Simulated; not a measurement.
# Omega Ti (model structure): properties by level of theory

```csv
level (code),equilibrium lattice constant a (Å),lattice parameter c (Å)
LDA,4.453,2.770
PBE,4.581,2.833
PBEsol,4.516,2.799
r²SCAN,4.568,2.826
```

The program's density-functional and Hartree–Fock values are scalar-relativistic unless marked +SOC, with PAW data made under PBE.

Static lattice: no zero-point or thermal effects.

A model structure was made by putting elements into a prototype or built by hand; it is no filed structure, need not be a known phase, and can be a saddle point held by its symmetry.

The program is a code for electronic structure.
